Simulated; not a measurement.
System: hcp Re. Method: PBE (plane waves, PAW).

Run with plane-wave cutoff 500 eV, 20×12×1 k mesh (along the axes of the cell as run), Fermi–Dirac smearing 0.1 eV, scalar-relativistic PAW data made under PBE.

Q: What does this level give for the surface energy of the (10-10) face and work function of the (10-10) face?

A: 
- surface energy of the (10-10) face = 2.90 J/m²
- work function of the (10-10) face = 4.69 eV

The slab of 10 atoms is relaxed and unreconstructed.

Spin–orbit coupling is not included.

The program is an electronic-structure code.
